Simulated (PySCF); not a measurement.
Compound: C3H3N3.
Numbering: `[cH:1]1[cH:2][n:3][n:4][cH:5][n:6]1` (hydrogens: H7 on C1; H8 on C2; H9 on C5)

Computed at PBE0/pcSseg-1 (PySCF, non-relativistic), with Q(14N) = 0.02044 b: N3, 14N (I = 1): χzz = -6.582 MHz, η = 0.304; N4, 14N (I = 1): χzz = -6.128 MHz, η = 0.161; N6, 14N (I = 1): χzz = -5.555 MHz, η = 0.517.

(1) Find the zero-field quadrupole resonance frequencies of 14N at N3.

(2) Find the zero-field quadrupole resonance frequencies of 14N at N4.

(3) Where would the pure quadrupole (NQR) lines of 14N at N6 fall for the rigid, isolated species?

## Answers

(1) From ν± = (3/4)|χ|(1 ± η/3) and ν0 = |χ|η/2: ν+ 5.436 MHz, ν− 4.437 MHz, ν0 0.999 MHz (pyridine-type nitrogen).

(2) From ν± = (3/4)|χ|(1 ± η/3) and ν0 = |χ|η/2: ν+ 4.843 MHz, ν− 4.350 MHz, ν0 0.493 MHz (pyridine-type nitrogen).

(3) From ν± = (3/4)|χ|(1 ± η/3) and ν0 = |χ|η/2: ν+ 4.884 MHz, ν− 3.448 MHz, ν0 1.436 MHz (pyridine-type nitrogen).

In a crystal, neighbours and librations shift these lines. Isolated species at its PBE0-D3(BJ)/def2-SVP geometry, gas phase. With so small a basis the couplings can be 20 % off.

Run time: the PBE0/pcSseg-1 NMR shielding run behind this (9 atoms in its input) needed 15 s of wall time on one thread of Arm Neoverse N1, with a peak memory of 0.53 GiB. The host was shared, so the time is rough.
